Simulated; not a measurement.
Enthalpy of formation at 298 K: 5 cases among radicals of fluorocarbons and fluorinated organics, in kcal/mol, species as SMILES. Terms: 6-31G* and kin with 6d, 5d where marked; dispersion terms only where a functional's name holds one; valence correlation only; no spin-orbit coupling; non-relativistic; UHF or UKS for open shells. CBS marks a two-point X^-3 extrapolation of the correlation energy; Hartree-Fock from the larger set (for Q and 5 zeta extrapolated as (X+1)exp(-9√X)). The bracket is a focal-point correction in the basis named. First-principles rows: single points at B3LYP-D3(BJ) geometries, with unscaled harmonic terms from B3LYP/6-31G* at its own minima, enthalpies of formation by atomisation with measured atoms.

Coupled cluster is a level with limits of its own, used here on species with T1 under 0.025 (0.045 for open shells) and stable references: (a) RI-MP2/CBS(aug-cc-pVTZ,aug-cc-pVQZ)+[CCSD(T)-MP2]/aug-cc-pVTZ; (b) RI-MP2/CBS(cc-pVTZ,cc-pVQZ)+[CCSD(T)-MP2]/cc-pVTZ; (c) CCSD(T)/CBS(cc-pVTZ,cc-pVQZ); (d) CCSD(T)/CBS(cc-pVQZ,cc-pV5Z).

| species | atoms | coupled cluster | difference of HF/6-31G* | difference of B3LYP/6-31G* | difference of PBE0/6-31G* | difference of PBE/def2-TZVPD | difference of wB97X-V/def2-TZVPD |
|---|---|---|---|---|---|---|---|
| F[CH]F | 4 | -58.8 (a) | 106.8 | -2.6 | -5.4 | -19.2 | -1.9 |
| [CH2]F (CH2F) | 4 | -6.6 (c) | 87.8 | -1.8 | -2.2 | -11.7 | -1.3 |
| F[C](F)C | 7 | -70.3 (d) | 174.3 | -4.6 | -11.2 | -25.0 | -3.8 |
| [CH2]C(F)F | 7 | -66.5 (d) | 173.1 | -2.0 | -8.2 | -22.2 | -2.2 |
| [CH2]CCF | 10 | -19.5 (b) | 226.0 | 0.7 | -7.4 | -18.6 | -1.0 |

| level | cases | mean signed difference | mean absolute difference | median absolute difference | largest absolute difference |
|---|---|---|---|---|---|
| HF/6-31G* | 5 | 153.60 | 153.60 | 173.10 | 226.0 |
| B3LYP/6-31G* | 5 | -2.06 | 2.34 | 2.00 | 4.6 |
| PBE0/6-31G* | 5 | -6.88 | 6.88 | 7.40 | 11.2 |
| PBE/def2-TZVPD | 5 | -19.34 | 19.34 | 19.20 | 25.0 |
| wB97X-V/def2-TZVPD | 5 | -2.04 | 2.04 | 1.90 | 3.8 |

HF/6-31G* lies above in 5 of 5 cases and within 2 kcal/mol in 0; mean signed difference 153.60 kcal/mol, mean absolute 153.60 kcal/mol (97.30 over the 2 cases of up to 4 atoms, 191.13 over the larger). These figures hold for the species listed.

How the rows were picked: cases drawn at random among the computed members of the class with clean coupled-cluster diagnostics. The batch they came from held 14 cases of this property in the class: 1 with a tabulated value, 5 with clean coupled cluster alone, 8 with neither, which enter no statistics. The levels are drawn from those run on every case listed, the commonest habits more often. No case is left out for the size of its miss. Left out are saddle points of the reference geometry, anions that the best level run finds unbound, excited spin states, species near biochemistry, 298 K rows of species without real B3LYP wavenumbers, cases with under five habitual levels, runs that failed or that the program found above a lower state of the same kind, table entries that another table contradicts, and a share of species set aside by lot.
